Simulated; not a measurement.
Program: an electronic-structure code.

Input:

```yaml
crystal:
  periodic: [false, false, false]
  atoms:
    - { symbol: Si, position_ang: [0.027218, 0.064097, -0.03777] }
    - { symbol: H, position_ang: [0.419599, -0.012194, 1.505933] }
    - { symbol: F, position_ang: [1.629145, -0.158626, -0.465134] }
    - { symbol: F, position_ang: [-0.952806, 1.32133, -0.505468] }
    - { symbol: H, position_ang: [-0.764511, -0.933557, -0.718917] }
basis:
  gaussian: { orbitals: def2-SVP }
hamiltonian:
  xc: pbe0
  dispersion: d4
md:
  timestep: 0.25
  n_steps: 25
  ensemble: langevin
  temperature: 100.0
  initial_velocities: maxwell_boltzmann
  seed: 948174
  masses: [{ species: H, mass: 2.014 }]
```

Run as:

```bash
$ dft run input.yaml --threads 1 --pin off --max-ram 2048MiB --backend cpu --events-out ev --progress --plain --runs-dir out
```

Q: What does the program answer?

A: The input was rejected before any iteration.

```
Error: YAML parse error: error: line 17 column 13: unknown variant `langevin`, expected one of nve, nve_milne, nvt_langevin, nvt_nose_hoover, npt_langevin
  --> <input>:17:13
   |
15 |   timestep: 0.25
16 |   n_steps: 25
17 |   ensemble: langevin
   |             ^ unknown variant `langevin`, expected one of nve, nve_milne, nvt_langevin, nvt_nose_hoover, npt_langevin
18 |   temperature: 100.0
19 |   initial_velocities: maxwell_boltzmann
```

Cost: the PBE0-D4/def2-SVP dynamics run behind this (5 atoms in its input) lasted 0.02 s of wall time on one thread of Arm Neoverse V1. The host was shared, and the program was a development build.
